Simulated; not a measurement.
Results of PBE (plane waves, PAW) for fcc Rh.

A relaxed, unreconstructed slab of the (211) face has 24 atoms, two equal faces of 17.982 Å² each and an energy of -153664.0470 eV. A bulk cell of 6 atoms with the same orientation and in-plane k mesh has -38417.3427 eV. Energies are extrapolated to zero smearing.

Settings: plane-wave cutoff 500 eV, 8×20×1 k mesh (along the axes of the cell as run), Fermi–Dirac smearing 0.1 eV, scalar-relativistic PAW data made under PBE.

Worked out: γ = (E_slab − N E_bulk per atom)/2A = [-153664.0470 − 24 × (-38417.3427/6)]/(2 × 17.982) = 0.1480 eV/Å². With 16.022 J/m² per eV/Å² this is 2.37 J/m², or 2.66 eV per surface cell and face.

The program is a quantum-chemistry and plane-wave code.
